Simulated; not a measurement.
## Nudged elastic band run: H₆N₂Si

input.yaml

```yaml
crystal:
  periodic: [false, false, false]
  atoms:
    - { symbol: Si, position_ang: [-0.081663, -0.39708, -0.427008] }
    - { symbol: H, position_ang: [-1.305873, -1.235462, -0.511864] }
    - { symbol: H, position_ang: [0.906458, -0.642817, -1.509737] }
    - { symbol: "N", position_ang: [-0.61115, 1.228229, -0.665744] }
    - { symbol: "N", position_ang: [0.692027, -0.892173, 1.036061] }
    - { symbol: H, position_ang: [-1.4177, 1.593786, -0.181121] }
    - { symbol: H, position_ang: [0.040626, 1.967754, -0.882708] }
    - { symbol: H, position_ang: [1.624086, -0.57826, 1.265634] }
    - { symbol: H, position_ang: [0.153187, -1.043975, 1.876488] }
basis:
  gaussian: { orbitals: def2-mTZVP }
hamiltonian:
  xc: pbe0
  dispersion: d4
neb:
  order_check: false
  images: 7
  f_tol: 0.05
  max_iterations: 60
  final_atoms:
    - { symbol: Si, position_ang: [1.18116289, 0.9914741, 0.19845984] }
    - { symbol: H, position_ang: [-0.28589603, -1.85077888, -1.27520303] }
    - { symbol: H, position_ang: [-0.6856535, -2.24075504, -1.76897536] }
    - { symbol: "N", position_ang: [-0.37008042, 1.59134067, -0.24962857] }
    - { symbol: "N", position_ang: [0.71110141, -0.40224284, 1.09813315] }
    - { symbol: H, position_ang: [-1.2755025, 1.1952381, -0.03207722] }
    - { symbol: H, position_ang: [-0.45507325, 2.42917859, -0.80515907] }
    - { symbol: H, position_ang: [1.40670232, -0.99575242, 1.5247911] }
    - { symbol: H, position_ang: [-0.22676292, -0.71770027, 1.30966016] }
  initial_path:
    images:
      - { positions_ang: [[-0.081663, -0.39708, -0.427008], [-1.305873, -1.235462, -0.511864], [0.906458, -0.642817, -1.509737], [-0.61115, 1.228229, -0.665744], [0.692027, -0.892173, 1.036061], [-1.4177, 1.593786, -0.181121], [0.040626, 1.967754, -0.882708], [1.624086, -0.57826, 1.265634], [0.153187, -1.043975, 1.876488]] }
      - { positions_ang: [[0.14692249, -0.27084632, -0.44315613], [-1.13148971, -1.19184534, -0.5873509], [0.68372571, -0.78853275, -1.51545062], [-0.58470094, 1.22247155, -0.62615149], [0.67910363, -0.85918502, 1.02800436], [-1.37347223, 1.50233819, -0.08942508], [-0.08432207, 1.99357479, -0.91486568], [1.58198722, -0.68422557, 1.33339987], [0.0822439, -0.92374754, 1.81499668]] }
      - { positions_ang: [[0.37550798, -0.14461265, -0.45930426], [-0.95710642, -1.14822868, -0.66283781], [0.46099343, -0.93424851, -1.52116423], [-0.55825189, 1.21671411, -0.58655898], [0.66618026, -0.82619704, 1.01994771], [-1.32924446, 1.41089039, 0.00227083], [-0.20927014, 2.01939559, -0.94702336], [1.53988845, -0.79019113, 1.40116573], [0.01130079, -0.80352008, 1.75350536]] }
      - { positions_ang: [[0.60409348, -0.01837897, -0.4754524], [-0.78272314, -1.10461202, -0.73832471], [0.23826114, -1.07996426, -1.52687785], [-0.53180283, 1.21095666, -0.54696646], [0.65325689, -0.79320905, 1.01189107], [-1.28501669, 1.31944258, 0.09396675], [-0.3342182, 2.04521638, -0.97918103], [1.49778967, -0.8961567, 1.4689316], [-0.05964231, -0.68329262, 1.69201403]] }
      - { positions_ang: [[0.83267897, 0.1078547, -0.49160053], [-0.60833985, -1.06099536, -0.81381161], [0.01552885, -1.22568001, -1.53259146], [-0.50535377, 1.20519921, -0.50737395], [0.64033352, -0.76022107, 1.00383442], [-1.24078893, 1.22799478, 0.18566267], [-0.45916627, 2.07103718, -1.01133871], [1.45569089, -1.00212226, 1.53669747], [-0.13058542, -0.56306516, 1.63052271]] }
      - { positions_ang: [[0.91979995, 0.32875955, -0.31908544], [-0.52772889, -1.25844124, -0.92915947], [-0.15976674, -1.47944877, -1.59168744], [-0.47153543, 1.30173458, -0.44293761], [0.65802549, -0.67072651, 1.0274091], [-1.24946732, 1.21980561, 0.1312277], [-0.45814302, 2.16057253, -0.9597938], [1.44344375, -1.0005298, 1.53372088], [-0.15462979, -0.60172394, 1.55030707]] }
      - { positions_ang: [[1.00692093, 0.5496644, -0.14657034], [-0.44711794, -1.45588712, -1.04450732], [-0.33506233, -1.73321753, -1.65078341], [-0.4377171, 1.39826994, -0.37850126], [0.67571746, -0.58123195, 1.05098379], [-1.25814571, 1.21161644, 0.07679272], [-0.45711976, 2.25010788, -0.90824889], [1.43119661, -0.99893734, 1.53074428], [-0.17867417, -0.64038272, 1.47009144]] }
      - { positions_ang: [[1.09404191, 0.77056925, 0.02594475], [-0.36650698, -1.653333, -1.15985518], [-0.51035791, -1.98698629, -1.70987939], [-0.40389876, 1.4948053, -0.31406492], [0.69340943, -0.49173739, 1.07455847], [-1.2668241, 1.20342727, 0.02235775], [-0.45609651, 2.33964324, -0.85670398], [1.41894947, -0.99734488, 1.52776769], [-0.20271854, -0.6790415, 1.3898758]] }
      - { positions_ang: [[1.18116289, 0.9914741, 0.19845984], [-0.28589603, -1.85077888, -1.27520303], [-0.6856535, -2.24075504, -1.76897536], [-0.37008042, 1.59134067, -0.24962857], [0.71110141, -0.40224284, 1.09813315], [-1.2755025, 1.1952381, -0.03207722], [-0.45507325, 2.42917859, -0.80515907], [1.40670232, -0.99575242, 1.5247911], [-0.22676292, -0.71770027, 1.30966016]] }
```

Run as:

```bash
$ dft run input.yaml --threads 2 --pin off --max-ram 3072MiB --backend cpu --events-out ev --progress --plain --runs-dir out
```

Output, in part (warnings, iteration lines, the closing report on the highest movable image, with atoms numbered from 0):

```
NEB end point (image 0): max|allowed force component| = 2.743e-2 eV/Å (the criterion of neb.relax_end_points is 1.000e-2)
NEB end point (image 8): max|allowed force component| = 1.606e-2 eV/Å (the criterion of neb.relax_end_points is 1.000e-2)
NEB iter   1: max|band force component| = 3.899e0 eV/Å  barrier→ = 3.6593 eV  barrier← = 2.2997 eV  Δτ_max = 0.1987 Å  (218 SCF iters)
NEB iter   2: max|band force component| = 2.363e0 eV/Å  barrier→ = 3.1756 eV  barrier← = 1.8160 eV  Δτ_max = 0.1580 Å  (193 SCF iters)
NEB iter   3: max|band force component| = 8.629e-1 eV/Å  barrier→ = 3.0920 eV  barrier← = 1.7324 eV  Δτ_max = 0.1209 Å  (198 SCF iters)
NEB iter   4: max|band force component| = 6.929e-1 eV/Å  barrier→ = 2.9448 eV  barrier← = 1.5852 eV  Δτ_max = 0.1441 Å  (197 SCF iters)
NEB iter   5: max|band force component| = 7.731e-1 eV/Å  barrier→ = 2.9411 eV  barrier← = 1.5815 eV  Δτ_max = 0.0724 Å  (188 SCF iters)
NEB iter   6: max|band force component| = 1.120e0 eV/Å  barrier→ = 2.8835 eV  barrier← = 1.5238 eV  CI = image 3  Δτ_max = 0.1441 Å  (195 SCF iters)
NEB iter   7: max|band force component| = 8.292e-1 eV/Å  barrier→ = 3.0140 eV  barrier← = 1.6544 eV  CI = image 3  Δτ_max = 0.1813 Å  (193 SCF iters)
NEB iter   8: max|band force component| = 1.905e0 eV/Å  barrier→ = 3.2126 eV  barrier← = 1.8529 eV  CI = image 3  Δτ_max = 0.0876 Å  (200 SCF iters)
NEB iter   9: max|band force component| = 9.142e-1 eV/Å  barrier→ = 3.1529 eV  barrier← = 1.7933 eV  CI = image 3  Δτ_max = 0.0657 Å  (191 SCF iters)
NEB iter  10: max|band force component| = 2.362e-1 eV/Å  barrier→ = 3.1420 eV  barrier← = 1.7824 eV  CI = image 3  Δτ_max = 0.0318 Å  (190 SCF iters)
NEB iter  11: max|band force component| = 6.591e-2 eV/Å  barrier→ = 3.1424 eV  barrier← = 1.7828 eV  CI = image 3  Δτ_max = 0.0313 Å  (187 SCF iters)
NEB iter  12: max|band force component| = 5.629e-2 eV/Å  barrier→ = 3.1421 eV  barrier← = 1.7824 eV  CI = image 3  Δτ_max = 0.0233 Å  (188 SCF iters)
NEB iter  13: max|band force component| = 2.748e-2 eV/Å  barrier→ = 3.1417 eV  barrier← = 1.7821 eV  CI = image 3  Δτ_max = 0.0000 Å  (343 SCF iters)
Total energy: -10947.83871403 eV, -402.3256520292 hartree
Atom 0 at     0.473756    -0.081759    -0.459093 Å, force    -0.023264    -0.028851     0.008111 eV/Å
Atom 1 at    -0.778711    -1.183325    -0.853815 Å, force    -0.004303     0.035876    -0.001428 eV/Å
Atom 2 at     0.125990    -1.138040    -1.504642 Å, force     0.016587    -0.006081     0.007734 eV/Å
Atom 3 at    -0.566918     1.285216    -0.602975 Å, force    -0.009134     0.003980    -0.010738 eV/Å
Atom 4 at     0.714590    -0.813183     1.085608 Å, force     0.020586     0.008100     0.002074 eV/Å
Atom 5 at    -1.423331     1.408745    -0.085499 Å, force    -0.002341    -0.000107     0.001075 eV/Å
Atom 6 at    -0.170847     2.170982    -0.873960 Å, force     0.004469    -0.003906     0.000084 eV/Å
Atom 7 at     1.629145    -0.756033     1.505139 Å, force    -0.004724     0.003488    -0.001076 eV/Å
Atom 8 at    -0.003675    -0.892601     1.789238 Å, force     0.002124    -0.012499    -0.005836 eV/Å
Dipole moment:    -0.104167     0.240713     0.353525 e Å
```

The forces met the threshold. Neighbouring images differ by up to 1.5 eV, so the band resolves the path poorly. A vibrational analysis at the climbing image gives one clearly imaginary mode, 1236i cm⁻¹: a first-order saddle point. The orbitals stay closed-shell, which can raise the energy where a bond breaks towards radicals; this wasn't checked here.

Final band (atoms are numbered from 1 in the order of the input):

```json
{"image": "0", "path coordinate (Å)": "0.00", "energy (kcal/mol)": "0.0", "Si1–H2 (Å)": "1.49", "Si1–H3 (Å)": "1.49", "H2–H3 (Å)": "2.50"}
{"image": "1", "path coordinate (Å)": "0.52", "energy (kcal/mol)": "6.6", "Si1–H2 (Å)": "1.47", "Si1–H3 (Å)": "1.47", "H2–H3 (Å)": "2.20"}
{"image": "2", "path coordinate (Å)": "1.03", "energy (kcal/mol)": "37.1", "Si1–H2 (Å)": "1.49", "Si1–H3 (Å)": "1.45", "H2–H3 (Å)": "1.65"}
{"image": "3", "path coordinate (Å)": "1.55", "energy (kcal/mol)": "72.4", "Si1–H2 (Å)": "1.71", "Si1–H3 (Å)": "1.53", "H2–H3 (Å)": "1.12"}
{"image": "4", "path coordinate (Å)": "2.17", "energy (kcal/mol)": "48.2", "Si1–H2 (Å)": "2.26", "Si1–H3 (Å)": "2.05", "H2–H3 (Å)": "0.77"}
{"image": "5", "path coordinate (Å)": "2.79", "energy (kcal/mol)": "35.9", "Si1–H2 (Å)": "2.82", "Si1–H3 (Å)": "2.65", "H2–H3 (Å)": "0.74"}
{"image": "6", "path coordinate (Å)": "3.41", "energy (kcal/mol)": "32.2", "Si1–H2 (Å)": "3.23", "Si1–H3 (Å)": "3.35", "H2–H3 (Å)": "0.74"}
{"image": "7", "path coordinate (Å)": "4.03", "energy (kcal/mol)": "31.5", "Si1–H2 (Å)": "3.30", "Si1–H3 (Å)": "3.95", "H2–H3 (Å)": "0.74"}
{"image": "8", "path coordinate (Å)": "4.65", "energy (kcal/mol)": "31.4", "Si1–H2 (Å)": "3.52", "Si1–H3 (Å)": "4.22", "H2–H3 (Å)": "0.75"}
```

Run time: 110 s on 2 threads of Arm Neoverse V2, on a shared host, peak memory 0.14 GiB.
